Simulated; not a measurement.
Rock-salt TiC was calculated with HSE06 (plane waves, PAW).

Run with plane-wave cutoff 520 eV, 14×14×14 k mesh, Fermi–Dirac smearing of a width set by the program, no spin polarisation, scalar-relativistic PAW data made under PBE.

Computed at the level's own relaxed cell.

Hill averages of the elastic tensor: K = 275.9 GPa, G = 205.3 GPa. Volume 9.971 Å³/atom, mean atomic mass 29.939 u.

Problem. Work out the density, the sound velocities of a polycrystal and the elastic Debye temperature, and Pugh's ratio at this level.

Solution. ρ = 1.66054 × 29.939/9.971 = 4.986 g/cm³. v_l = √[(K + 4G/3)/ρ] = 10.499 km/s and v_t = √(G/ρ) = 6.417 km/s. The mean follows from 3/v_m³ = 1/v_l³ + 2/v_t³: v_m = 7.086 km/s. Θ_D = (ħ/k_B) v_m (6π²/V)^(1/3) = 76.38 K Å s/km × 7.086 × 1.8109 Å⁻¹ = 980 K, counting all atoms of the cell. K/G = 1.34, to be set beside Pugh's rough bound of 1.75 between brittle and ductile metals.

Note: hybrids on metals are sensitive to the k mesh.

The program is an electronic-structure code.
